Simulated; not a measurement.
**Nudged elastic band run: AlH$_{5}$OSi**

Input file:

```yaml
crystal:
  periodic: [false, false, false]
  atoms:
    - { symbol: Al, position_ang: [0.591781, 0.058515, -0.334876] }
    - { symbol: O, position_ang: [0.211295, -0.169547, 1.319924] }
    - { symbol: Si, position_ang: [-0.361467, -0.475548, 2.850356] }
    - { symbol: H, position_ang: [-1.632493, -1.283104, 2.793668] }
    - { symbol: H, position_ang: [0.66064, -1.248363, 3.640895] }
    - { symbol: H, position_ang: [-0.645373, 0.821502, 3.560113] }
    - { symbol: H, position_ang: [2.097211, 0.433182, -0.696648] }
    - { symbol: H, position_ang: [-0.577796, -0.117338, -1.404131] }
basis:
  gaussian: { orbitals: def2-SVP }
hamiltonian:
  xc: pbe
  dispersion: d4
neb:
  order_check: false
  images: 5
  f_tol: 0.05
  max_iterations: 60
  final_atoms:
    - { symbol: Al, position_ang: [0.39356488, -0.57512928, -0.81558227] }
    - { symbol: O, position_ang: [0.67294571, 0.47972736, 0.8289505] }
    - { symbol: Si, position_ang: [-0.22760311, -0.42125833, 2.10729942] }
    - { symbol: H, position_ang: [-1.73031445, -0.33039701, 2.12984158] }
    - { symbol: H, position_ang: [0.37405933, -1.68714088, 2.65729544] }
    - { symbol: H, position_ang: [0.17494797, 0.6166852, 3.1700024] }
    - { symbol: H, position_ang: [1.13755561, 1.30214657, 1.08056218] }
    - { symbol: H, position_ang: [-0.45135793, -1.36533462, 0.57093174] }
  initial_path:
    images:
      - { positions_ang: [[0.591781, 0.058515, -0.334876], [0.211295, -0.169547, 1.319924], [-0.361467, -0.475548, 2.850356], [-1.632493, -1.283104, 2.793668], [0.66064, -1.248363, 3.640895], [-0.645373, 0.821502, 3.560113], [2.097211, 0.433182, -0.696648], [-0.577796, -0.117338, -1.404131]] }
      - { positions_ang: [[0.40142464, 0.03313026, -0.22436049], [0.56392748, -0.1122183, 1.39105247], [-0.2605311, -0.44858214, 2.72783088], [-1.41193401, -1.26830453, 2.43460142], [0.5702759, -1.20436529, 3.65065018], [-0.68036709, 0.82286395, 3.33608067], [1.98585213, 0.28466432, -0.38294936], [-0.82484994, -0.08788926, -1.20360476]] }
      - { positions_ang: [[0.21106827, 0.00774551, -0.11384498], [0.91655996, -0.0548896, 1.46218095], [-0.1595952, -0.42161629, 2.60530576], [-1.19137502, -1.25350506, 2.07553483], [0.4799118, -1.16036757, 3.66040536], [-0.71536119, 0.82422591, 3.11204833], [1.87449326, 0.13614664, -0.06925073], [-1.07190388, -0.05844053, -1.00307853]] }
      - { positions_ang: [[0.02071191, -0.01763923, -0.00332946], [1.26919244, 0.0024391, 1.53330942], [-0.0586593, -0.39465043, 2.48278064], [-0.97081602, -1.23870559, 1.71646825], [0.3895477, -1.11636986, 3.67016054], [-0.75035528, 0.82558786, 2.888016], [1.76313439, -0.01237105, 0.24444791], [-1.31895783, -0.02899179, -0.80255229]] }
      - { positions_ang: [[0.14499623, -0.20346925, -0.2740804], [1.07044353, 0.16153519, 1.29852311], [-0.1149739, -0.40351973, 2.35762023], [-1.22398217, -0.93593606, 1.85425936], [0.38438491, -1.30662687, 3.33253884], [-0.44192087, 0.75595364, 2.98201147], [1.55460813, 0.42580149, 0.52315267], [-1.02975786, -0.4744394, -0.34472428]] }
      - { positions_ang: [[0.26928055, -0.38929927, -0.54483134], [0.87169462, 0.32063127, 1.06373681], [-0.17128851, -0.41238903, 2.23245983], [-1.47714831, -0.63316654, 1.99205047], [0.37922212, -1.49688387, 2.99491714], [-0.13348645, 0.68631942, 3.07600693], [1.34608187, 0.86397403, 0.80185743], [-0.7405579, -0.91988701, 0.11310373]] }
      - { positions_ang: [[0.39356488, -0.57512928, -0.81558227], [0.67294571, 0.47972736, 0.8289505], [-0.22760311, -0.42125833, 2.10729942], [-1.73031445, -0.33039701, 2.12984158], [0.37405933, -1.68714088, 2.65729544], [0.17494797, 0.6166852, 3.1700024], [1.13755561, 1.30214657, 1.08056218], [-0.45135793, -1.36533462, 0.57093174]] }
```

Run as:

```bash
$ dft run input.yaml --threads 2 --pin off --max-ram 3072MiB --backend cpu --events-out ev --progress --plain --runs-dir out
```

Output, in part (warnings, iteration lines, the closing report on the highest movable image, with atoms numbered from 0):

```
NEB end point (image 0): max|allowed force component| = 3.181e-3 eV/Å (the criterion of neb.relax_end_points is 1.000e-2)
NEB end point (image 6): max|allowed force component| = 1.994e-2 eV/Å (the criterion of neb.relax_end_points is 1.000e-2)
NEB iter   1: max|band force component| = 1.597e1 eV/Å  barrier→ = 7.1185 eV  barrier← = 5.2326 eV  Δτ_max = 0.2000 Å  (177 SCF iters)
NEB iter   2: max|band force component| = 4.819e0 eV/Å  barrier→ = 4.4134 eV  barrier← = 2.5275 eV  Δτ_max = 0.2000 Å  (152 SCF iters)
NEB iter   3: max|band force component| = 2.206e0 eV/Å  barrier→ = 3.3696 eV  barrier← = 1.4837 eV  Δτ_max = 0.1988 Å  (138 SCF iters)
NEB iter   4: max|band force component| = 1.526e0 eV/Å  barrier→ = 2.7886 eV  barrier← = 0.9027 eV  Δτ_max = 0.2000 Å  (142 SCF iters)
NEB iter   5: max|band force component| = 1.143e0 eV/Å  barrier→ = 2.4827 eV  barrier← = 0.5967 eV  Δτ_max = 0.2000 Å  (136 SCF iters)
NEB iter   6: max|band force component| = 8.752e-1 eV/Å  barrier→ = 2.6254 eV  barrier← = 0.7394 eV  Δτ_max = 0.2000 Å  (143 SCF iters)
NEB iter   7: max|band force component| = 8.393e-1 eV/Å  barrier→ = 2.9033 eV  barrier← = 1.0173 eV  Δτ_max = 0.2000 Å  (140 SCF iters)
NEB iter   8: max|band force component| = 7.844e-1 eV/Å  barrier→ = 3.0507 eV  barrier← = 1.1647 eV  Δτ_max = 0.1940 Å  (139 SCF iters)
NEB iter   9: max|band force component| = 5.434e-1 eV/Å  barrier→ = 2.9538 eV  barrier← = 1.0679 eV  CI = image 3  Δτ_max = 0.1994 Å  (133 SCF iters)
NEB iter  10: max|band force component| = 2.831e-1 eV/Å  barrier→ = 2.8958 eV  barrier← = 1.0099 eV  CI = image 3  Δτ_max = 0.1711 Å  (134 SCF iters)
NEB iter  11: max|band force component| = 2.775e-1 eV/Å  barrier→ = 2.8628 eV  barrier← = 0.9768 eV  CI = image 3  Δτ_max = 0.0721 Å  (132 SCF iters)
NEB iter  12: max|band force component| = 1.822e-1 eV/Å  barrier→ = 2.8535 eV  barrier← = 0.9676 eV  CI = image 3  Δτ_max = 0.0819 Å  (133 SCF iters)
NEB iter  13: max|band force component| = 9.728e-2 eV/Å  barrier→ = 2.8464 eV  barrier← = 0.9605 eV  CI = image 3  Δτ_max = 0.0666 Å  (131 SCF iters)
NEB iter  14: max|band force component| = 7.283e-2 eV/Å  barrier→ = 2.8429 eV  barrier← = 0.9570 eV  CI = image 3  Δτ_max = 0.0398 Å  (132 SCF iters)
NEB iter  15: max|band force component| = 6.795e-2 eV/Å  barrier→ = 2.8414 eV  barrier← = 0.9554 eV  CI = image 3  Δτ_max = 0.0469 Å  (126 SCF iters)
NEB iter  16: max|band force component| = 9.248e-2 eV/Å  barrier→ = 2.8404 eV  barrier← = 0.9544 eV  CI = image 3  Δτ_max = 0.0231 Å  (135 SCF iters)
NEB iter  17: max|band force component| = 4.015e-2 eV/Å  barrier→ = 2.8397 eV  barrier← = 0.9537 eV  CI = image 3  Δτ_max = 0.0182 Å  (120 SCF iters)
NEB iter  18: max|band force component| = 4.015e-2 eV/Å  barrier→ = 2.8392 eV  barrier← = 0.9532 eV  CI = image 3  Δτ_max = 0.0210 Å  (27 SCF iters)
NEB iter  19: max|band force component| = 5.057e-2 eV/Å  barrier→ = 2.8386 eV  barrier← = 0.9527 eV  CI = image 3  Δτ_max = 0.0233 Å  (27 SCF iters)
NEB iter  20: max|band force component| = 5.622e-2 eV/Å  barrier→ = 2.8381 eV  barrier← = 0.9521 eV  CI = image 3  Δτ_max = 0.0116 Å  (134 SCF iters)
NEB iter  21: max|band force component| = 5.929e-2 eV/Å  barrier→ = 2.8378 eV  barrier← = 0.9518 eV  CI = image 3  Δτ_max = 0.0117 Å  (128 SCF iters)
NEB iter  22: max|band force component| = 6.299e-2 eV/Å  barrier→ = 2.8375 eV  barrier← = 0.9515 eV  CI = image 3  Δτ_max = 0.0233 Å  (123 SCF iters)
NEB iter  23: max|band force component| = 7.939e-2 eV/Å  barrier→ = 2.8369 eV  barrier← = 0.9509 eV  CI = image 3  Δτ_max = 0.0466 Å  (124 SCF iters)
NEB iter  24: max|band force component| = 1.315e-1 eV/Å  barrier→ = 2.8359 eV  barrier← = 0.9499 eV  CI = image 3  Δτ_max = 0.0233 Å  (132 SCF iters)
NEB iter  25: max|band force component| = 8.593e-2 eV/Å  barrier→ = 2.8354 eV  barrier← = 0.9494 eV  CI = image 3  Δτ_max = 0.0465 Å  (135 SCF iters)
NEB iter  26: max|band force component| = 1.270e-1 eV/Å  barrier→ = 2.8346 eV  barrier← = 0.9487 eV  CI = image 3  Δτ_max = 0.0465 Å  (132 SCF iters)
NEB iter  27: max|band force component| = 1.315e-1 eV/Å  barrier→ = 2.8341 eV  barrier← = 0.9481 eV  CI = image 3  Δτ_max = 0.0927 Å  (125 SCF iters)
NEB iter  28: max|band force component| = 1.003e-1 eV/Å  barrier→ = 2.8338 eV  barrier← = 0.9478 eV  CI = image 3  Δτ_max = 0.0922 Å  (132 SCF iters)
NEB iter  29: max|band force component| = 1.041e-1 eV/Å  barrier→ = 2.8336 eV  barrier← = 0.9477 eV  CI = image 3  Δτ_max = 0.0917 Å  (127 SCF iters)
NEB iter  30: max|band force component| = 1.814e-1 eV/Å  barrier→ = 2.8335 eV  barrier← = 0.9476 eV  CI = image 3  Δτ_max = 0.0456 Å  (128 SCF iters)
NEB iter  31: max|band force component| = 1.746e-1 eV/Å  barrier→ = 2.8335 eV  barrier← = 0.9475 eV  CI = image 3  Δτ_max = 0.0457 Å  (123 SCF iters)
NEB iter  32: max|band force component| = 1.067e-1 eV/Å  barrier→ = 2.8334 eV  barrier← = 0.9474 eV  CI = image 3  Δτ_max = 0.0455 Å  (122 SCF iters)
NEB iter  33: max|band force component| = 1.403e-1 eV/Å  barrier→ = 2.8334 eV  barrier← = 0.9474 eV  CI = image 3  Δτ_max = 0.0228 Å  (116 SCF iters)
NEB iter  34: max|band force component| = 3.624e-2 eV/Å  barrier→ = 2.8334 eV  barrier← = 0.9474 eV  CI = image 3  Δτ_max = 0.0000 Å  (244 SCF iters)
Total energy: -16585.44625472 eV, -609.5039078416 hartree
Atom 0 at     0.637739    -0.178754    -0.767301 Å, force     0.000396     0.000121    -0.000319 eV/Å
Atom 1 at     0.400590    -0.157575     1.126647 Å, force    -0.000759    -0.000126    -0.000458 eV/Å
Atom 2 at    -0.236963    -0.270723     2.709763 Å, force     0.000618    -0.000278     0.000232 eV/Å
Atom 3 at    -1.688224    -0.651897     2.613262 Å, force     0.000064    -0.000125     0.000086 eV/Å
Atom 4 at     0.517734    -1.314585     3.482521 Å, force     0.000632     0.000623     0.000113 eV/Å
Atom 5 at    -0.098430     1.056793     3.398613 Å, force    -0.000779     0.000233    -0.000185 eV/Å
Atom 6 at     1.558877     0.170463     0.677655 Å, force     0.000018    -0.001140     0.000627 eV/Å
Atom 7 at    -0.747526    -0.634422    -1.511859 Å, force    -0.000191     0.000690    -0.000095 eV/Å
Dipole moment:    -0.094198    -0.016152     0.239518 e Å
```

It converged. The band force fell under the threshold earlier too, but the program's further tests of the path sent the band on. Neighbouring images differ by up to 2.7 eV, so the band resolves the path poorly. A vibrational analysis at the climbing image gives one clearly imaginary mode, 1298i cm⁻¹: a first-order saddle point. The orbitals stay closed-shell, which can raise the energy where a bond breaks towards radicals; this wasn't checked here.

Final band (atoms are numbered from 1 in the order of the input):

```csv
image,path coordinate (Å),energy (kJ/mol),Al1–H7 (Å),O2–H7 (Å)
0,0.00,0.0,1.59,2.83
1,1.29,1.3,1.59,2.83
2,2.58,14.6,1.57,2.57
3,3.87,273.4,1.75,1.28
4,5.09,210.0,2.55,0.98
5,6.30,204.6,2.68,0.98
6,7.52,182.0,2.77,0.98
```

Run time: 82 s on 2 threads of Intel(R) Xeon(R) 6975P-C (Granite Rapids) (shared host), peak memory 0.17 GiB.
